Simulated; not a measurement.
Chalcopyrite CdSnP2, treated with PBEsol-D3(BJ) (plane waves, PAW).

Run with plane-wave cutoff 520 eV, 8×8×8 k mesh, Fermi–Dirac smearing 0.01 eV, scalar-relativistic PAW data made under PBE.

Shape and atoms are relaxed at each volume.

Pressure at four volumes; x = ln(V/24.319 Å³). One pressure is withheld.

| V (Å³/atom) | x | P (GPa) |
|---|---|---|
| 23.346 | -0.0408 | 3.15 |
| 24.319 | 0.0000 | -0.01 |
| 24.806 | 0.0198 | -1.34 |
| 25.292 | 0.0392 | ? |

**Question.** Pass a parabola P(x) through the three rows shown, estimate the bulk modulus and its pressure derivative near zero pressure, and predict the withheld pressure.

**Answer.** Slopes between the rows: (-0.01 − (3.15))/(0.0000 − (-0.0408)) = -77.45 and (-1.34 − (-0.01))/(0.0198 − (0.0000)) = -67.17 GPa. Their difference over the span 0.0606 is c = 10.28/0.0606 = 169.6 GPa, so P(x) = 3.15 + (-77.45)(x − (-0.0408)) + 169.6 (x − (-0.0408))(x − (0.0000)). At the middle row B = −dP/dx = −[-77.45 + 169.6 × 0.0408] = 70.5 GPa, and B′ = dB/dP = 2c/B = 4.8. At x = 0.0392 the parabola gives -2.51 GPa; the run gives -2.53 GPa. The Birch–Murnaghan fit to the energies at all volumes has B0 = 70.4 GPa and B′ = 4.6.

Note: the relaxation could not lower the start's symmetry, so the cell can be a saddle point above a distorted one.

Spin–orbit coupling is not included.
